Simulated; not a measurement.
Born–Oppenheimer molecular dynamics of BH3O (5 atoms, charge 0, multiplicity 1). It starts from a relaxed structure.

These are results of RKS B3LYP/def2-TZVP, not measurements.

```yaml
ensemble: NVE (velocity Verlet)
time_step: 0.5 fs
steps_asked: 150
starting_velocities_drawn_for: 200 K
seed: 622451
```

Frames 5 fs apart, positions in Å, forces in eV/Å.

Velocities at 5 fs (Å/ps):

```
B 2.77 0.23 0.45
H -0.94 -1.46 -7.85
O -0.07 0.27 0.30
H -11.41 -2.42 2.21
H -16.29 -2.93 -3.88
```

```xyz
5
Properties=species:S:1:pos:R:3:forces:R:3 time_fs=5 energy_less_start_eV=0.047 T=78
B -0.028 -0.062 -0.085 -0.96 -0.08 1.32
H 0.121 -0.153 1.115 0.16 0.08 -0.28
O 0.932 -0.374 -0.939 0.85 -0.26 -0.63
H 1.719 -0.677 -0.481 0.35 -0.03 -0.10
H -1.081 0.225 -0.511 -0.40 0.30 -0.30
5
Properties=species:S:1:pos:R:3:forces:R:3 time_fs=10 energy_less_start_eV=0.048 T=78
B -0.032 -0.060 -0.075 -1.53 0.05 -0.42
H 0.139 -0.153 1.085 0.13 0.05 0.52
O 0.937 -0.374 -0.943 0.82 -0.34 0.06
H 1.726 -0.699 -0.474 -0.20 0.23 -0.40
H -1.135 0.229 -0.536 0.77 0.00 0.24
5
Properties=species:S:1:pos:R:3:forces:R:3 time_fs=15 energy_less_start_eV=0.046 T=83
B -0.061 -0.059 -0.068 1.81 -0.62 0.28
H 0.178 -0.138 1.126 -0.28 0.08 -0.46
O 0.949 -0.377 -0.947 -1.22 0.32 0.20
H 1.743 -0.691 -0.525 0.48 -0.09 0.28
H -1.073 0.249 -0.530 -0.80 0.32 -0.29
5
Properties=species:S:1:pos:R:3:forces:R:3 time_fs=20 energy_less_start_eV=0.046 T=83
B -0.061 -0.068 -0.061 0.63 0.19 -1.15
H 0.165 -0.109 1.102 -0.15 -0.09 0.26
O 0.950 -0.379 -0.947 -0.42 -0.02 0.63
H 1.793 -0.672 -0.555 -0.62 0.23 -0.07
H -1.110 0.316 -0.557 0.56 -0.32 0.32
5
Properties=species:S:1:pos:R:3:forces:R:3 time_fs=25 energy_less_start_eV=0.018 T=155
B -0.045 -0.074 -0.073 0.01 0.45 0.16
H 0.116 -0.099 1.114 0.08 -0.17 -0.02
O 0.940 -0.378 -0.940 -0.39 0.07 -0.37
H 1.782 -0.627 -0.568 0.34 -0.17 0.32
H -1.069 0.328 -0.535 -0.04 -0.18 -0.08
5
Properties=species:S:1:pos:R:3:forces:R:3 time_fs=30 energy_less_start_eV=0.043 T=89
B -0.029 -0.071 -0.082 -0.81 0.35 1.31
H 0.087 -0.126 1.124 0.24 -0.08 -0.31
O 0.929 -0.379 -0.937 1.28 -0.28 -0.62
H 1.782 -0.603 -0.537 -0.21 -0.07 -0.09
H -1.045 0.303 -0.531 -0.50 0.08 -0.29
5
Properties=species:S:1:pos:R:3:forces:R:3 time_fs=35 energy_less_start_eV=0.038 T=102
B -0.031 -0.060 -0.069 -1.42 0.15 -0.79
H 0.111 -0.171 1.092 0.17 0.07 0.52
O 0.933 -0.382 -0.943 0.58 0.06 -0.03
H 1.768 -0.603 -0.510 -0.01 -0.12 -0.13
H -1.099 0.284 -0.576 0.68 -0.17 0.43
5
Properties=species:S:1:pos:R:3:forces:R:3 time_fs=40 energy_less_start_eV=0.055 T=58
B -0.056 -0.049 -0.065 1.64 -1.03 0.17
H 0.165 -0.194 1.129 -0.25 0.30 -0.51
O 0.945 -0.384 -0.949 -0.79 0.46 0.47
H 1.759 -0.631 -0.508 0.24 -0.12 0.08
H -1.060 0.247 -0.551 -0.85 0.39 -0.20
5
Properties=species:S:1:pos:R:3:forces:R:3 time_fs=45 energy_less_start_eV=0.035 T=110
B -0.056 -0.056 -0.064 0.32 -0.30 -1.05
H 0.173 -0.157 1.092 -0.13 0.09 0.34
O 0.948 -0.381 -0.948 -0.35 0.10 0.67
H 1.766 -0.676 -0.509 -0.45 0.21 -0.22
H -1.131 0.272 -0.537 0.61 -0.10 0.26
5
Properties=species:S:1:pos:R:3:forces:R:3 time_fs=50 energy_less_start_eV=0.020 T=148
B -0.045 -0.070 -0.080 -0.17 0.33 0.49
H 0.149 -0.098 1.104 0.03 -0.15 -0.03
O 0.943 -0.375 -0.940 -0.56 0.00 -0.52
H 1.738 -0.697 -0.527 0.54 -0.10 0.28
H -1.111 0.289 -0.490 0.16 -0.09 -0.22
5
Properties=species:S:1:pos:R:3:forces:R:3 time_fs=55 energy_less_start_eV=0.052 T=66
B -0.037 -0.077 -0.086 -0.32 0.60 1.51
H 0.131 -0.071 1.117 0.10 -0.27 -0.30
O 0.935 -0.371 -0.937 1.12 -0.70 -0.52
H 1.750 -0.708 -0.523 -0.38 0.29 -0.21
H -1.068 0.292 -0.493 -0.51 0.07 -0.47
5
Properties=species:S:1:pos:R:3:forces:R:3 time_fs=60 energy_less_start_eV=0.036 T=109
B -0.038 -0.072 -0.067 -1.05 0.62 -0.98
H 0.135 -0.103 1.091 0.09 -0.14 0.59
O 0.938 -0.374 -0.942 -0.11 -0.12 -0.20
H 1.746 -0.681 -0.533 0.38 -0.07 0.13
H -1.099 0.298 -0.577 0.69 -0.30 0.45
```

Of the whole run (75 fs, mean temperature of the second half 100 K): The conserved energy stayed within 0.13 meV per atom of its start (net change 0.018 meV per atom), so the integration is sound. Over the second half the temperature averaged 0.50 of the 200 K drawn at the start: a run that starts near a minimum puts about half its kinetic energy into the potential. A run of 0.075 ps of so small a system gives no equilibrium averages.

The run took 3.2 min on 1 thread of Intel(R) Xeon(R) Platinum 8175M CPU @ 2.50GHz (Skylake/Cascade Lake), with other jobs on the host, peak memory 0.13 GiB.
